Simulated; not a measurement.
System: chalcopyrite ZnSiP₂. Method: PBEsol (PAW).

Run with plane-wave cutoff 520 eV, 10×10×10 k mesh, scalar-relativistic PAW data made under PBE.

Cell (measured lattice):

```cif
data_P4Si2Zn2
_chemical_formula_sum 'Zn2 Si2 P4'
_space_group_name_H-M_alt 'P 1'
_space_group_IT_number 1
_cell_length_a 6.46514
_cell_length_b 6.46514
_cell_length_c 6.46514
_cell_angle_alpha 130.638
_cell_angle_beta 130.638
_cell_angle_gamma 72.388
loop_
_space_group_symop_operation_xyz
  'x, y, z'
loop_
_atom_site_label
_atom_site_type_symbol
_atom_site_fract_x
_atom_site_fract_y
_atom_site_fract_z
_atom_site_occupancy
Zn1 Zn 0.00000 0.00000 0.00000 1
Zn2 Zn 0.75000 0.25000 0.50000 1
Si1 Si 0.50000 0.50000 0.00000 1
Si2 Si 0.25000 0.75000 0.50000 1
P1 P 0.87500 0.85974 0.48474 1
P2 P 0.14026 0.62500 0.01526 1
P3 P 0.37500 0.39026 0.51526 1
P4 P 0.60974 0.12500 0.98474 1
```

Problem. Give the computed elastic constant C12, Poisson ratio, elastic constant C11, elastic constant C13, elastic constant C33, elastic constant C44 and elastic constant C66.

Solution. 
elastic constant C12: 56.4 GPa
Poisson ratio: 0.238
elastic constant C11: 138 GPa
elastic constant C13: 63.0 GPa
elastic constant C33: 134 GPa
elastic constant C44: 70.7 GPa
elastic constant C66: 68.1 GPa

Note: the cell isn't this level's own, so it is under some stress, which shifts stiffness and frequencies.

Elastic constants are with the ions relaxed.

The program is a first-principles code.
